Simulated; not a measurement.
Chalcopyrite CdSnAs2, treated with PBEsol (plane waves, PAW).

Settings: plane-wave cutoff 520 eV, 8×8×8 k mesh, Fermi–Dirac smearing 0.01 eV, scalar-relativistic PAW data made under PBE.

Results at a series of volumes:

```
V (Å³/atom)  E − E_lowest (meV/atom)  P (GPa)
-----------  -----------------------  -------
26.828                          8.15    2.446
27.387                          1.93    1.145
27.946                          0.00   -0.015
28.505                          1.89   -1.049
29.064                          7.19   -1.970
```

Task: What bulk modulus B0 and pressure derivative B′ does a third-order Birch–Murnaghan fit give?

Result: V0 = 27.939 Å³/atom, B0 = 54.8 GPa, B′ = 4.7 (fit to the energies at full precision).

Shape and atoms are relaxed at each volume.

Note: the relaxation could not lower the start's symmetry, so the cell can be a saddle point above a distorted one.

Spin–orbit coupling is not included.

Computed values are for the static lattice.

The result took roughly 30 core-minutes.
